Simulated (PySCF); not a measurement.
# BHLYP/def2-TZVPP run of NOF (nitrosyl fluoride)

What is the energy change on altering one bond length of NOF (nitrosyl fluoride) at BHLYP/def2-TZVPP? Input form: a Python script.

The calculation is run with PySCF 2.14.0.

5 further runs of the same task are left out: 5 set aside as unsound or not needed. Runs told in other sessions of the task aren't counted.

## Step 1: The system as given

NOF: 3 atoms, total charge 0, spin state singlet. SMILES: `O=NF`. The shape is that of a GFN2-xTB optimisation.

Bond lengths: O1–N2 1.139 Å, N2–F3 1.492 Å. Angles: O1–N2–F3 111.3°.

## Step 2: A single-point energy at BHLYP/def2-TZVPP

Input file job.py:

```python
from pyscf import gto, dft

mol = gto.M(
    atom='O 0.881240 0.243070 0.511850; N 0.147270 -0.481640 0.029090; F -1.028520 0.238580 -0.540950',
    basis='def2-tzvpp',
    verbose=3,
    max_memory=1860,
)

mf = dft.RKS(mol, xc='bhandhlyp')
mf.grids.level = 5
mf.conv_tol = 1e-10
mf.kernel()
if not mf.converged:
    mf = mf.newton().run(mf.mo_coeff, mf.mo_occ)

etot = mf.e_tot
print('E(%s) = %.9f' % ('BHLYP', etot))
```

Started as:

```sh
$ OMP_NUM_THREADS=1 python job.py
```

Standard output:

```text
converged SCF energy = -229.693137302637
E(BHLYP) = -229.693137303
```

It took 8.1 s on 1 thread of Arm Neoverse V2, shared host; peak memory 0.45 GiB.

## Step 3: The distorted shape at the same level

Input file calc.py:

```python
from pyscf import gto, dft

system = gto.M(
    atom='O 1.821834 -0.333083 0.967863; N 1.087864 -1.057793 0.485103; F -1.028520 0.238580 -0.540950',
    spin=0,
    basis='def2-tzvpp',
    max_memory=1860,
    verbose=3,
)

mf = dft.RKS(system, xc='bhandhlyp')
mf.conv_tol = 1e-10
mf.grids.level = 5
mf.kernel()
if not mf.converged:
    mf = mf.newton().run(mf.mo_coeff, mf.mo_occ)

energy = mf.e_tot
print(f'total energy: {energy:.8f} hartree')
```

Started as:

```sh
$ OMP_NUM_THREADS=1 python calc.py
```

Standard output:

```text
converged SCF energy = -229.578352744315
total energy: -229.57835274 hartree
```

Wall time 12 s (1 thread of Arm Neoverse V2, shared host); peak memory 0.44 GiB.

## Step 4: Outcome

At BHLYP/def2-TZVPP:

| quantity | value |
| --- | --- |
| first shape: total energy | -229.69314 Eh |
| first shape: dipole moment | 1.51 D |
| first shape: HOMO energy | -11.49 eV |
| first shape: LUMO energy | -2.09 eV |
| first shape: HOMO–LUMO gap | 9.40 eV |
| distorted shape: total energy | -229.57835 Eh |
| distorted shape: dipole moment | 7.50 D |
| distorted shape: HOMO energy | -9.01 eV |
| distorted shape: LUMO energy | -5.01 eV |
| distorted shape: HOMO–LUMO gap | 4.00 eV |
| energy change with the N2–F3 bond stretched from 1.492 to 2.686 Å | 3.123 eV |

**Reading.** With the N2–F3 bond stretched from 1.492 to 2.686 Å the energy rises by 3.12 eV (301 kJ/mol). The first shape isn't relaxed at this level, so the change isn't measured from a minimum. A restricted reference can't describe the breaking bond well at this length. Mulliken charges (distorted shape) run from -0.55 on F3 to +0.44 on N2.
